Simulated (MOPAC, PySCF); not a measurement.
C₄H₆, SMILES `CC#CC`, neutral singlet in the gas phase. 

Cartesian coordinates (Å):
SMILES: CC#CC
```xyz
10

C      2.0470    -0.1994    -0.0642
C      0.5978    -0.0582    -0.0707
C     -0.5978     0.0582    -0.0761
C     -2.0470     0.1994    -0.0826
H      2.3504    -1.1245     0.4312
H      2.5212     0.6317     0.4627
H      2.4453    -0.2198    -1.0811
H     -2.4789    -0.2144    -0.9967
H     -2.4974    -0.3227     0.7646
H     -2.3407     1.2497    -0.0211
```
Charge 0, multiplicity 1.

All levels are single points at this geometry (B3LYP-D3(BJ)/def2-TZVP); Pople sets use spherical d functions. Orbital energies aren't observables, and empty levels follow the basis.

PM7 in MOPAC gives gap (eV) = 12.18.

Estimate the gap (eV) from each of these levels: B3LYP-D3(BJ)/def2-TZVP in PySCF; PBE-D3(BJ)/def2-TZVP in PySCF; B3LYP/6-311+G** in PySCF; BP86/6-31G* in PySCF; PBE/6-31G* in PySCF; HF/6-31G* in PySCF; HF/STO-3G in PySCF; PM6 in MOPAC.


```csv
level,gap (eV)
B3LYP-D3(BJ)/def2-TZVP in PySCF,7.97
PBE-D3(BJ)/def2-TZVP in PySCF,6.57
B3LYP/6-311+G** in PySCF,7.08
BP86/6-31G* in PySCF,6.68
PBE/6-31G* in PySCF,6.67
HF/6-31G* in PySCF,15.83
HF/STO-3G in PySCF,19.02
PM6 in MOPAC,12.27
```
